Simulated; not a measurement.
# C2H10AlN (Al(NHMe2)H3): the cost of one run

Program: an electronic-structure code, Gaussian basis. Level of theory: the settings change from run to run. These are calculated values, not measurements.

1 further run of the same task is left out (it didn't finish). Runs told in other sessions of the task aren't counted.

## 1. The relaxed structure

The structure was relaxed beforehand with r2SCAN-D4/def2-SVP.

14 atoms, charge 0, spin multiplicity 1.

Atoms are counted from 1 here; the program's logs count them from 0.

Bond lengths: Al1–N2 2.064 Å, Al1–H12 1.608 Å, Al1–H13 1.609 Å, Al1–H14 1.609 Å, N2–C3 1.474 Å, N2–C4 1.474 Å, N2–H5 1.025 Å, C3–H6 1.099 Å, C3–H7 1.100 Å, C3–H8 1.104 Å, C4–H9 1.104 Å, C4–H10 1.099 Å, C4–H11 1.100 Å. Angles: N2–Al1–H12 99.9°, N2–Al1–H13 99.6°, N2–Al1–H14 99.1°, H12–Al1–H13 117.2°, H12–Al1–H14 117.4°, H13–Al1–H14 117.4°, Al1–N2–C3 111.6°, Al1–N2–C4 111.3°, Al1–N2–H5 104.9°, C3–N2–C4 112.1°, C3–N2–H5 108.3°, C4–N2–H5 108.3°, N2–C3–H6 109.4°, N2–C3–H7 108.6°, N2–C3–H8 111.6°, H6–C3–H7 108.3°, H6–C3–H8 109.8°, H7–C3–H8 109.1° and more.

## 2. HSE06/aug-cc-pVDZ

Set apart from the defaults: charge +1, multiplicity 2, D4 dispersion, the search for lower states set to light.

Contents of in.yaml:

```yaml
crystal:
  periodic: [false, false, false]
  atoms:
    - {symbol: Al, position_ang: [0.158911, 0.306573, -1.798824]}
    - {symbol: N, position_ang: [0.170561, 0.314113, 0.264843]}
    - {symbol: C, position_ang: [0.957286, -0.808414, 0.806909]}
    - {symbol: C, position_ang: [-1.199518, 0.345931, 0.808160]}
    - {symbol: H, position_ang: [0.638510, 1.188852, 0.522156]}
    - {symbol: H, position_ang: [1.978641, -0.765997, 0.404315]}
    - {symbol: H, position_ang: [0.495149, -1.751445, 0.479351]}
    - {symbol: H, position_ang: [0.989579, -0.786719, 1.909889]}
    - {symbol: H, position_ang: [-1.198460, 0.396209, 1.910660]}
    - {symbol: H, position_ang: [-1.734664, 1.213199, 0.397237]}
    - {symbol: H, position_ang: [-1.724265, -0.566876, 0.489789]}
    - {symbol: H, position_ang: [1.741682, 0.320010, -2.084095]}
    - {symbol: H, position_ang: [-0.648084, 1.671755, -2.067845]}
    - {symbol: H, position_ang: [-0.625318, -1.077170, -2.042535]}
basis:
  gaussian: {orbitals: aug-cc-pVDZ}
total_charge: 1
magnetization: {spin_polarized: true, initial_magnetization: 1}
hamiltonian: {xc: {name: HSE06}, dispersion: d4}
scf: {lower_state_search: light}
output: {forces: true}
```

The run is started by

```console
$ dft run in.yaml --threads 4 --pin off --events-out ev --progress --plain --max-ram 3916MiB
```

Q: Estimate wall time and peak memory on 4 threads of Arm Neoverse V2, shared host.

About 23 s, with a peak of 0.83 GiB.
